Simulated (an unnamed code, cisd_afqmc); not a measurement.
System: AlCl2, charge 0, doublet. AlCl2 (SMILES [Cl][Al][Cl], doublet).
B3LYP-D3(BJ)/def2-TZVP minimum from the unnamed code:
```xyz
3

Al    -0.0038     0.7767     0.0269
Cl     1.8221    -0.2876    -0.0212
Cl    -1.8191    -0.3063     0.0006
```
Charge 0, spin multiplicity 2.

Atomisation energy term by term, kcal/mol (programs: unnamed code, cisd_afqmc). Radicals and triplets start from unrestricted determinants; spin-orbit coupling is neglected. Cores are frozen in correlated methods. Rows without X2C or -DK are non-relativistic. AFQMC is phaseless with a CISD trial state; ± is one standard error, without the phaseless bias. Outlying blocks are dropped, and bars are widened where a walk drifts. Over all cases where full CI ran beside it in this data, AFQMC minus full CI had a median of +0.1 mEh and passed +0.4 mEh in a tenth of the cases. CBS(X,Y): correlation extrapolated as X^-3, Hartree-Fock from the larger set (Q,5: extrapolated as (X+1)exp(-9√X)). A bracket is a step between two methods taken in the basis named. '+ core + X2C': CCSD(T) terms for core correlation (cc-pwCVTZ, 1s frozen past Ne) and scalar relativity (cc-pVTZ-DK). Where a partner has so few electrons that a lower coupled-cluster level is exact, that level stands in.

```csv
term,basis,kcal/mol
Hartree-Fock,"CBS(cc-pV(Q+d)Z,cc-pV(5+d)Z)",153.85
CCSD correlation,"CBS(cc-pV(Q+d)Z,cc-pV(5+d)Z)",35.90
(T),"CBS(cc-pV(Q+d)Z,cc-pV(5+d)Z)",5.46
CCSDT(Q) - CCSD(T),cc-pV(D+d)Z,0.29
core correlation,cc-pwCVTZ,-0.61
scalar relativity,"X2C, cc-pVTZ-DK",-0.81
minus zero-point energy,"B3LYP-D3(BJ)/def2-TZVP, harmonic",-1.64
sum: D0,,192.4
```

The step beyond CCSD(T) by other levels: AFQMC/CISD in cc-pV(D+d)Z 0.81 ± 0.27 kcal/mol.
